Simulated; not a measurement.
A geometry optimisation was started from the structure below. [CHO]+ (intended: bonds C1–O2, C1–H3), every atom displaced at random, sigma 0.10 A.

```xyz
3

C     -0.0059     0.0120    -0.0163
O      1.0726     0.0664     0.0632
H     -1.0667    -0.0783    -0.0470
```
Charge +1, spin multiplicity 1.

Task: Does this structure survive relaxation with PBE-D3(BJ)/def2-TZVP, restricted as run, and what comes out?

Result: After 6 energy evaluations the energy has fallen by 2.21 kcal/mol and the intended bonds are there. The end point (C∞v): minimum.

Final geometry:
Distances (Å): C1–O2 1.113, C1–H3 1.105; angles (°): O2–C1–H3 180.0.

Bonds are judged by distance (1.2 times the sum of covalent radii, 1.32 for bridging hydrogen, 1.5 where pieces are held stiffly; atoms across a flat four-ring of two O, N, S or halogen bridges, and doubly bridged s-block atoms, are not joined).
